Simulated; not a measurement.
Input for the program: R-r2SCAN/cc-pV(T+d)Z on AlCl, a point of a bond scan (R = 2.160 Å). Files ending in .json are basis or fitting sets from the Basis Set Exchange.

Input:
```yaml
crystal:
  periodic: [false, false, false]
  atoms:
    - {symbol: Al, position_ang: [-0.00000000, -0.00000000, -1.22410432]}
    - {symbol: Cl, position_ang: [0.00000000, 0.00000000, 0.93607978]}
basis:
  gaussian:
    orbitals: cc-pV_T+d_Z.json
    pivot_positions_ang: [[-0.00000000, -0.00000000, -1.22410432], [0.00000000, 0.00000000, 0.93607978]]
hamiltonian:
  xc: {name: r2SCAN}
scf: {lower_state_search: off}
output: {orbitals: {seedname: ./end}}
```

The head of its log:

```
WARN dft: RAYON_NUM_THREADS=1 ignored (pool sized by the plan → 1); use --threads N
Functional definition: r2SCAN
these checks for a lower state are left out or cut short: stability, starts, cluster_reference, orbital_swaps, neighbouring_geometries, increment
integrals: 0.02 GiB planned
603 factors; their error is unknown
mean field: 0.17 GiB planned
mean field evaluation 1: about -19119.4034 eV, gradient 1.6e1 eV
mean field evaluation 2: about -19118.2823 eV, gradient 2.5e1 eV
```

Question: Predict the final total energy.

Answer: -702.6497 hartree.
